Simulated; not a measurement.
Input (B3LYP-D3(BJ)/def2-TZVP):

Input:
```yaml
crystal:
  periodic: [false, false, false]
  atoms:
    - {symbol: C, position_ang: [1.03331556, -0.30854483, -0.00270756]}
    - {symbol: C, position_ang: [-0.16599433, 0.64419996, -0.00128279]}
    - {symbol: N, position_ang: [-1.46244123, -0.00943263, 0.00230981]}
    - {symbol: H, position_ang: [1.96372895, 0.25329741, -0.00281722]}
    - {symbol: H, position_ang: [1.01442962, -0.94541470, 0.88063740]}
    - {symbol: H, position_ang: [1.01337733, -0.94429515, -0.88675130]}
    - {symbol: H, position_ang: [-0.12536542, 1.28478442, -0.88671070]}
    - {symbol: H, position_ang: [-0.12149432, 1.28699417, 0.88237428]}
    - {symbol: H, position_ang: [-1.55085901, -0.60372928, 0.82060804]}
    - {symbol: H, position_ang: [-1.55580383, -0.60293391, -0.81592053]}
basis:
  gaussian:
    orbitals: def2-TZVP
hamiltonian:
  xc: b3lyp
  dispersion: d3bj
relax: {f_tol: 0.002, max_steps: 150}
```

End of the output:

```
mean field -3679.87006004 eV, -135.2327304009 hartree, gradient 2.6e-5 eV, S^2 0.000000; 1 other end points of the search recorded, 0 dependent functions left out
the calculation of the forces begins
reference -3679.87029841 eV, -135.2327391610 hartree; 13, 13 occupied and 122, 122 virtual orbitals, 823 factors
Total energy: -3680.10796882 eV, -135.2414733875 hartree
Atom 0 at     1.039069    -0.303425    -0.002787 Å, force    -0.000077    -0.000007     0.000002 eV/Å
Atom 1 at    -0.165125     0.637397    -0.000987 Å, force    -0.000042    -0.000055     0.000213 eV/Å
Atom 2 at    -1.476722    -0.009984     0.001587 Å, force     0.000163     0.000016    -0.000048 eV/Å
Atom 3 at     1.979765     0.253687    -0.004517 Å, force     0.000105    -0.000051    -0.000012 eV/Å
Atom 4 at     1.031622    -0.947037     0.880717 Å, force    -0.000018     0.000086    -0.000052 eV/Å
Atom 5 at     1.028638    -0.947454    -0.885956 Å, force    -0.000039    -0.000037     0.000056 eV/Å
Atom 6 at    -0.120851     1.292412    -0.875101 Å, force    -0.000020     0.000092    -0.000156 eV/Å
Atom 7 at    -0.117768     1.293029     0.872503 Å, force     0.000021     0.000103     0.000053 eV/Å
Atom 8 at    -1.576528    -0.606321     0.815863 Å, force    -0.000006    -0.000127     0.000024 eV/Å
Atom 9 at    -1.579206    -0.607378    -0.811582 Å, force    -0.000086    -0.000020    -0.000081 eV/Å
Dipole moment:     0.188383    -0.195769    -0.000171 e Å
```
